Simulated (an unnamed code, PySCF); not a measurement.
How the smallest direct gap on the k points sampled of rock-salt MgS moves with the method

No measured value is used here.

```
level (code)                     value (eV)
-----------------------------  ------------
LDA (unnamed code)                              ?
BLYP (unnamed code)                             ?
PBE (unnamed code)                           3.72
PBEsol (unnamed code)                        3.59
r²SCAN (unnamed code)                        4.64
B3LYP (VWN-RPA form) (unnamed code)          5.31
HSE06 (unnamed code)                         4.82
PBE0 (unnamed code)                          5.52
r²SCAN0 (unnamed code)                          ?
Hartree–Fock (PySCF)            11.84 ± 0.2
G0W0@HSE06 (unnamed code)                       ?
G0W0@PBE (unnamed code)              5.21 ± 0.003
```

**Question.** What belongs in the gaps?

**Answer.** 
- LDA (unnamed code), value (eV): 3.48
- BLYP (unnamed code), value (eV): 3.88
- r²SCAN0 (unnamed code), value (eV): 6.09
- G0W0@HSE06 (unnamed code), value (eV): 5.73 ± 0.004

Computed values are for a static lattice.  A ± on a computed value is a rough bar: the spread of its extrapolation, a floor set from checks against published values, or a statistical error. G0W0@HSE06: GW on a hybrid start was not checked against another program. Values are at the measured cell. Cutoffs and k meshes differ between the levels. The unnamed code's density-functional and Hartree–Fock values are scalar-relativistic unless marked +SOC, with PAW data made under PBE.
